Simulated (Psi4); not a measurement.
# C3H4F2 (SMILES C/C(F)=C\F) at HSE06/6-31G(d) (spherical functions)

Aim: the vertical ionisation energy of C3H4F2 at HSE06/6-31G* (spherical functions), from 2 runs. Input form: a Python script.

The calculation is run with Psi4 1.11.

1 further run of the same task is left out (set aside as unsound or not needed).

### 1 The system as given

C3H4F2: 9 atoms, total charge 0, spin state singlet. SMILES: `C/C(F)=C\F`. The shape is that of a PBE0-D4/def2-TZVP optimisation.

Bond lengths: C1–C2 1.476 Å, C2–F3 1.346 Å, C2–C4 1.323 Å, C4–F5 1.339 Å, C1–H6 1.089 Å, C1–H7 1.093 Å, C1–H8 1.093 Å, C4–H9 1.082 Å. Some angles: C1–C2–F3 114.4°, C1–C2–C4 128.4°, F3–C2–C4 117.1°, C2–C4–F5 120.9°, C2–C1–H6 110.3°, C2–C1–H7 110.4°, C2–C1–H8 110.3°, C2–C4–H9 124.5°, F5–C4–H9 114.6°, H6–C1–H7 109.0°.

### 2 Energy and gradient at HSE06/6-31G(d) (spherical functions)

File c3h4f2.xyz:

```xyz
9
C3H4F2
C     -0.083600    -0.905600    -0.707100
C      0.463600     0.193800     0.110900
F      1.803900     0.306600     0.067200
C     -0.190800     1.061800     0.864700
F     -1.525900     1.018200     0.962800
H     -1.168900    -0.934100    -0.623300
H      0.324300    -1.864700    -0.376800
H      0.189000    -0.770100    -1.757300
H      0.276900     1.847900     1.441900
```

File c3h4f2.py:

```python
import psi4

psi4.set_memory('2200 MB')
psi4.set_num_threads(1)
psi4.core.set_output_file('c3h4f2.out', False)

with open('c3h4f2.xyz') as f:
    atoms = ''.join(f.readlines()[2:])
mol = psi4.geometry('0 1\n' + atoms + 'symmetry c1')

options = {'reference': 'rks', 'puream': True, 'e_convergence': 1e-09, 'd_convergence': 1e-08, 'scf_type': 'pk', 'dft_radial_points': 99, 'dft_spherical_points': 590}
psi4.set_options(options)

E, wfn = psi4.gradient("hse06/6-31G*", return_wfn=True)
psi4.oeprop(wfn, "MULLIKEN_CHARGES", "LOWDIN_CHARGES", "MAYER_INDICES", title="HSE06")
print('gradient / Eh bohr^-1')
print(E.np.round(6))
print(f'energy = {wfn.energy():.10f} Eh')
```

Run with:

```bash
python c3h4f2.py
```

c3h4f2.out:

```text
[...]
  Running in c1 symmetry.
[...]
  Nuclear repulsion =  172.975178843140895
[...]
  Multiplicity = 1
[...]
  Nalpha       = 20
  Nbeta        = 20
[...]
    Number of basis functions: 78
[...]
   @RKS iter   1:  -315.90137321456871   -2.70769e-01   7.20249e-03 ADIIS/DIIS
[...]
   @RKS iter  11:  -316.06164363756483   -3.08887e-10   7.96278e-09 DIIS
[...]
    Orbital Energies [Eh]
    ---------------------
    Doubly Occupied:
       1A    -24.773137     2A    -24.770858     3A    -10.297968
       4A    -10.285623     5A    -10.220076     6A     -1.236488
       7A     -1.231499     8A     -0.803638     9A     -0.719052
      10A     -0.593373    11A     -0.540104    12A     -0.520507
      13A     -0.479018    14A     -0.456761    15A     -0.443381
      16A     -0.408667    17A     -0.406407    18A     -0.393219
      19A     -0.354217    20A     -0.233536
[...]
  @RKS Final Energy:  -316.06164363756483
   => Energetics <=
    Nuclear Repulsion Energy =            172.9751788431408954
    One-Electron Energy =                -778.3115164160144559
    Two-Electron Energy =                 319.0450743581744746
    DFT Exchange-Correlation Energy =     -29.7703804228656672
    Empirical Dispersion Energy =           0.0000000000000000
    VV10 Nonlocal Energy =                  0.0000000000000000
    Total Energy =                       -316.0616436375648277
[...]
 Multipole Moments:
 ------------------------------------------------------------------------------------
     Multipole            Electronic (a.u.)      Nuclear  (a.u.)        Total (a.u.)
 ------------------------------------------------------------------------------------
 L = 1.  Multiply by 2.5417464519 to convert [e a0] to [Debye]
 Dipole X            :          0.7592395           -0.7884857           -0.0292462
 Dipole Y            :          3.3361559           -3.5230052           -0.1868492
 Dipole Z            :          2.5720688           -2.7174307           -0.1453619
 Magnitude           :                                                    0.2385332
[...]
  -Total Gradient:
     Atom            X                  Y                   Z
    ------   -----------------  -----------------  -----------------
       1        0.001159119389     0.000062367597     0.000008702718
       2       -0.004063734627     0.001211726502     0.001370921980
       3       -0.003483785423    -0.000016282164     0.000328163083
       4        0.002343431821    -0.002796939836    -0.002445769028
       5        0.003854780115    -0.000018280471    -0.000397052614
       6        0.001987232673     0.000257535502     0.000004656201
       7       -0.000542236364     0.001935762218    -0.000094385033
       8       -0.000319102240     0.000312081598     0.001887317790
       9       -0.000924482267    -0.000926829969    -0.000646896922
[...]
  Mulliken Charges: (a.u.)
   Center  Symbol    Alpha    Beta     Spin     Total
       1     C     3.30761  3.30761  0.00000 -0.61522
       2     C     2.80996  2.80996  0.00000  0.38008
       3     F     4.66048  4.66048  0.00000 -0.32096
       4     C     2.96825  2.96825  0.00000  0.06351
       5     F     4.65126  4.65126  0.00000 -0.30253
       6     H     0.39606  0.39606  0.00000  0.20789
       7     H     0.39792  0.39792  0.00000  0.20415
       8     H     0.39794  0.39794  0.00000  0.20411
       9     H     0.41052  0.41052  0.00000  0.17897
   Total alpha = 20.00000, Total beta = 20.00000, Total charge =  0.00000
[...]
```

The script printed:

```text
gradient / Eh bohr^-1
[[ 1.159e-03  6.200e-05  9.000e-06]
 [-4.064e-03  1.212e-03  1.371e-03]
 [-3.484e-03 -1.600e-05  3.280e-04]
 [ 2.343e-03 -2.797e-03 -2.446e-03]
 [ 3.855e-03 -1.800e-05 -3.970e-04]
 [ 1.987e-03  2.580e-04  5.000e-06]
 [-5.420e-04  1.936e-03 -9.400e-05]
 [-3.190e-04  3.120e-04  1.887e-03]
 [-9.240e-04 -9.270e-04 -6.470e-04]]
energy = -316.0616436376 Eh
```

Run time: 30 s. Hardware: 1 thread of Intel Xeon 6975P-C (Granite Rapids), shared host; peak memory 1.3 GiB.

### 3 The doublet cation

File job.py:

```python
import psi4

psi4.set_memory('2200 MB')
psi4.set_num_threads(1)
psi4.core.set_output_file('run.log', False)

mol = psi4.geometry("""
1 2
C     -0.083600    -0.905600    -0.707100
C      0.463600     0.193800     0.110900
F      1.803900     0.306600     0.067200
C     -0.190800     1.061800     0.864700
F     -1.525900     1.018200     0.962800
H     -1.168900    -0.934100    -0.623300
H      0.324300    -1.864700    -0.376800
H      0.189000    -0.770100    -1.757300
H      0.276900     1.847900     1.441900
symmetry c1
""")

options = {'basis': '6-31G*', 'reference': 'uks', 'puream': True, 'e_convergence': 1e-09, 'd_convergence': 1e-08, 'scf_type': 'pk', 'dft_radial_points': 99, 'dft_spherical_points': 590, 'maxiter': 100}
psi4.set_options(options)

e_tot, wfn = psi4.gradient('hse06', molecule=mol, return_wfn=True)
psi4.oeprop(wfn, 'MAYER_INDICES', 'MULLIKEN_CHARGES', 'QUADRUPOLE', title='HSE06')
print('gradient / Eh bohr^-1')
print(e_tot.np.round(6))
print(f'energy = {wfn.energy():.10f} Eh')
```

Run with:

```bash
python job.py
```

run.log, shortened:

```text
[...]
  Running in c1 symmetry.
[...]
  Nuclear repulsion =  172.975178843140895
[...]
  Multiplicity = 2
[...]
  Nalpha       = 20
  Nbeta        = 19
[...]
    Number of basis functions: 78
[...]
   @UKS iter   1:  -315.61334306660211    1.72613e-02   5.92462e-03 DIIS/ADIIS
[...]
   @UKS iter  14:  -315.71951579143177    4.85443e-11   9.34659e-09 DIIS
[...]
   @S^2 Observed:                7.519675224E-01
[...]
  @UKS Final Energy:  -315.71951579143177
   => Energetics <=
    Nuclear Repulsion Energy =            172.9751788431408954
    One-Electron Energy =                -767.2298209669927473
    Two-Electron Energy =                 307.9813520331641712
    DFT Exchange-Correlation Energy =     -29.4462257007440193
    Empirical Dispersion Energy =           0.0000000000000000
    VV10 Nonlocal Energy =                  0.0000000000000000
    Total Energy =                       -315.7195157914317747
[...]
  -Total Gradient:
     Atom            X                  Y                   Z
    ------   -----------------  -----------------  -----------------
       1        0.009770221046    -0.014758635376    -0.012557276671
       2       -0.080991876233     0.081256667524     0.072519095824
       3        0.047301492460    -0.005469557365    -0.009044691586
       4        0.084782666322    -0.064254939365    -0.059406028765
       5       -0.052288956530     0.003514042825     0.007984176539
       6        0.002582828071     0.001237287989     0.000714607413
       7       -0.005021002513     0.002963286185    -0.001006790882
       8       -0.004543205814    -0.000747334297     0.003610233092
       9       -0.001586100176    -0.003718027407    -0.002795862553
[...]
 Multipole Moments:
 ------------------------------------------------------------------------------------
[...]
```

Standard output:

```text
gradient / Eh bohr^-1
[[ 0.00977  -0.014759 -0.012557]
 [-0.080992  0.081257  0.072519]
 [ 0.047301 -0.00547  -0.009045]
 [ 0.084783 -0.064255 -0.059406]
 [-0.052289  0.003514  0.007984]
 [ 0.002583  0.001237  0.000715]
 [-0.005021  0.002963 -0.001007]
 [-0.004543 -0.000747  0.00361 ]
 [-0.001586 -0.003718 -0.002796]]
energy = -315.7195157914 Eh
```

Run time: 44 s. Hardware: 1 thread of Intel Xeon 6975P-C (Granite Rapids), shared host; peak memory 1.3 GiB.

### 4 Results

At HSE06/6-31G* (spherical functions):

| quantity | value |
| --- | --- |
| singlet C3H4F2: total energy | -316.06164 Eh |
| singlet C3H4F2: dipole moment | 0.61 D |
| singlet C3H4F2: HOMO energy | -6.35 eV |
| singlet C3H4F2: LUMO energy | 0.70 eV |
| singlet C3H4F2: HOMO–LUMO gap | 7.06 eV |
| singlet C3H4F2: largest force on an atom | 0.229 eV/Å |
| doublet cation: total energy | -315.71952 Eh |
| doublet cation: HOMO energy (highest over α and β) | -15.01 eV |
| doublet cation: LUMO energy (lowest over α and β) | -12.22 eV |
| doublet cation: ⟨S²⟩ | 0.752 |
| doublet cation: largest force on an atom | 6.979 eV/Å |
| vertical ionisation energy (to the doublet cation) | 9.310 eV |

In words: Removing an electron at fixed nuclei costs 9.31 eV (898 kJ/mol). The negative HOMO energy of the first species, 6.35 eV, lies 2.95 eV below that difference. Mulliken charges (doublet cation) run from -0.65 on C1 to +0.51 on C2.
